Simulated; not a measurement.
We consider cubic perovskite KNbO₃ (cubic high-temperature phase), described by PBE (plane waves, PAW).

Numerical settings: plane-wave cutoff 520 eV, 6×6×6 k mesh, no spin polarisation, scalar-relativistic PAW data made under PBE.

Computed at the level's own relaxed cell.

### Question
Give the computed elastic constant C12, Voigt–Reuss–Hill bulk modulus, elastic constant C11, Voigt–Reuss–Hill shear modulus (Hill average), Poisson ratio and elastic constant C44.

### Answer

elastic constant C12: 73.4 GPa
Voigt–Reuss–Hill bulk modulus: 176 GPa
elastic constant C11: 380 GPa
Voigt–Reuss–Hill shear modulus (Hill average): 114 GPa
Poisson ratio: 0.234
elastic constant C44: 92.9 GPa

Note: the relaxation could not lower the start's symmetry, so the cell can be a saddle point above a distorted one.

Elastic constants are with the ions relaxed.

The computed numbers hold no vibrational or temperature effects.

It cost roughly 40 core-seconds of CPU time.
